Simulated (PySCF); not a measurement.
trifluoromethane (CHF3), SMILES FC(F)F. Atoms are numbered in the order given.

```xyz
5

F      1.0877     0.6280    -0.1284
C      0.0000     0.0000     0.3394
F      0.0000    -1.2559    -0.1284
F     -1.0877     0.6280    -0.1284
H      0.0000     0.0000     1.4297
```

Geometry optimised at B3LYP-D3(BJ)/def2-TZVP.

Two levels are set side by side: PBE/pcSseg-2 (PySCF) and HF/pcSseg-2 (PySCF). GIAO shifts against CFCl3 (¹⁹F), TMS (¹H), TMS (¹³C) at the same level; non-relativistic, no solvent, atoms listed together averaged. Differences are taken from unrounded values.

| quantity | HF |
|---|---|
| δ(¹⁹F) of F1, F3, F4 (ppm) | -62.0 |
| δ(¹³C) of C2 (ppm) | 112.7 |
| δ(¹H) of H5 (ppm) | 6.03 |

Question: What does PBE give, and how far is it from HF? (Estimate from the structure and the level; the computed values follow.)

Answer: 
| quantity | PBE | PBE minus HF |
|---|---|---|
| δ(¹⁹F) of F1, F3, F4 (ppm) | -107.7 | -45.7 |
| δ(¹³C) of C2 (ppm) | 135.8 | 23.1 |
| δ(¹H) of H5 (ppm) | 6.82 | 0.79 |

Rough cost on one machine, each run with all the roots and properties that it gave: HF against PBE about 2 times.
